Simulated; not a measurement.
C2H2, SMILES C#C, the interaction energy of a dimer with the counterpoise correction

Computed with an electronic-structure code, Python API.

Run as a notebook:

In [1]:
```python
import dft

FIRST = [
    ("C", (0.1559, -0.5407, 0.1991)),
    ("C", (-0.1565, 0.5405, -0.1991)),
    ("H", (0.4278, -1.4913, 0.5516)),
    ("H", (-0.4272, 1.4915, -0.5516)),
]
SECOND = [
    ("C", (-0.3063, -0.4577, 3.7146)),
    ("C", (0.7363, -0.745, 3.2091)),
    ("H", (-1.2227, -0.2079, 4.1616)),
    ("H", (1.6521, -0.9947, 2.761)),
]
```

In [2]:
```python
def energy(atoms, ghosts=()):
    molecule = dft.Crystal.molecule()
    for symbol, xyz in atoms:
        molecule = molecule.atom(symbol, xyz)
    calc = (
        molecule.calculation()
        .basis(gaussian="cc-pVDZ")
        .correlation("mp2")
    )
    deck = calc.input()
    if ghosts:
        deck = deck.set(dft.key.basis.gaussian.ghost_atoms, [{"symbol": s, "position_ang": list(xyz)} for s, xyz in ghosts])
    return dft.Session.from_dict(deck).plan().execute().report["free_energy_ev"]
```

In [3]:
```python
# ghost atoms carry the functions of the partner
both = energy(FIRST + SECOND)
alone = energy(FIRST) + energy(SECOND)
ghosted = energy(FIRST, SECOND) + energy(SECOND, FIRST)
print(f"dimer {both:.6f} eV")
print(f"interaction, uncorrected   {96.485332 * (both - alone):8.3f} kJ/mol")
print(f"interaction, counterpoise  {96.485332 * (both - ghosted):8.3f} kJ/mol")
print(f"basis-set superposition    {96.485332 * (alone - ghosted):8.3f} kJ/mol")
```
```text
dimer -4194.818532 eV
interaction, uncorrected      4.358 kJ/mol
interaction, counterpoise     7.566 kJ/mol
basis-set superposition       3.208 kJ/mol
```

Uncorrected it is 4.358 kJ/mol, with the counterpoise correction 7.566 kJ/mol; the difference, 3.21 kJ/mol, is the superposition error. In this basis both values are repulsive.

Notes:
- Total energies depend on the basis set; only differences at equal settings carry meaning.
- The dimer is a generated trial pose of unrelaxed monomers, not a minimum, so the figure is no binding energy, and the basis set is small.
- Hardware and time: 2.4 s on 1 thread of AMD EPYC 7R43 64-Core Processor (Zen 3), with other jobs on the host, peak memory 0.17 GiB.
